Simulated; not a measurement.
C₆H₁₁. Charge 0, multiplicity 2. Geometry PBE0-D4/def2-SVP; atoms count from 1.

```tsv
atom	x (Å)	y (Å)	z (Å)
C1	-0.445	-1.273	-0.253
C2	-1.114	-0.416	0.817
C3	1.237	0.556	-0.711
C4	0.454	1.439	0.199
C5	1.034	-0.927	-0.390
C6	-0.954	1.078	0.521
H7	2.306	0.819	-0.686
H8	-2.182	-0.672	0.909
H9	-0.568	-2.343	-0.019
H10	-1.609	1.331	-0.344
H11	1.545	-1.164	0.560
H12	0.806	2.456	0.395
H13	0.915	0.730	-1.762
H14	1.508	-1.550	-1.166
H15	-0.951	-1.108	-1.223
H16	-0.651	-0.641	1.795
H17	-1.332	1.685	1.360
```

The structure comes from a short search, and lower isomers may exist.

(1) Estimate the Mulliken populations from the PBE0/def2-TZVP orbitals of the program.

(2) Where does the spin sit?

(3) And the Mayer bond orders between bonded heavy atoms (over 0.3)?

Results:

(1) 
| atom | charge (e) | spin (α − β) |
| --- | --- | --- |
| C1 | -0.18 | -0.01 |
| C2 | -0.19 | 0.02 |
| C3 | -0.16 | -0.08 |
| C4 | -0.22 | 1.01 |
| C5 | -0.19 | 0.02 |
| C6 | -0.16 | -0.08 |
| H7 | 0.11 | 0.01 |
| H8 | 0.10 | 0.00 |
| H9 | 0.11 | 0.00 |
| H10 | 0.09 | 0.07 |
| H11 | 0.09 | 0.00 |
| H12 | 0.12 | -0.05 |
| H13 | 0.09 | 0.07 |
| H14 | 0.10 | 0.00 |
| H15 | 0.09 | 0.00 |
| H16 | 0.09 | 0.00 |
| H17 | 0.11 | 0.01 |
Mulliken values and Mayer orders depend strongly on the basis.

(2) Summed by element: C 0.88, H 0.12, of 1 unpaired in all. Largest on single atoms: C4 1.01, C6 -0.08, C3 -0.08.

(3) C1–C2 1.02 (1.53 Å); C1–C5 1.02 (1.53 Å); C2–C6 1.02 (1.53 Å); C3–C4 1.05 (1.49 Å); C3–C5 1.02 (1.53 Å); C4–C6 1.05 (1.49 Å).
